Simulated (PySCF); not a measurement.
## C–C bond dissociation enthalpy (kJ/mol), weakest such bond computed

Level of theory: M06-2X/def2-TZVP single points in PySCF, grid level 3; every species was optimised with PBE0-D3(BJ)/def2-SVP. Enthalpies at 298.15 K use unscaled PBE0-D3(BJ)/def2-SVP harmonic frequencies.

```
                                 molecule  value     site or products
                           CC(C)F (C3H7F)    383        CH3• + C[CH]F
                   CC(F)(Cl)Cl (C2H3Cl2F)    386    CH3• + F[C](Cl)Cl
                       CC(C)(F)F (C3H6F2)    400      CH3• + C[C](F)F
hexafluoroethane, FC(F)(F)C(F)(F)F (C2F6)    403  F[C](F)F + F[C](F)F
   epifluorohydrin, FC[C@@H]1CO1 (C3H5FO)    403    [CH2]F + [CH]1CO1
      1,1-difluoroethane, CC(F)F (C2H4F2)    405        CH3• + F[CH]F
            allyl fluoride, C=CCF (C3H5F)    425      [CH]=C + [CH2]F
                        C=CC(F)F (C3H4F2)    432      [CH]=C + F[CH]F
```

Gas phase, one low conformer a species, no spin-orbit coupling; the best conformer of a species may have been missed, which can turn small differences round.

Cost: 8 timed runs behind this (inputs of 8 to 11 atoms) took 6.1 to 23 min of wall time each (median 12 min), on one thread of various Arm Neoverse and Intel Xeon processors. The hosts were shared, so the times are rough.
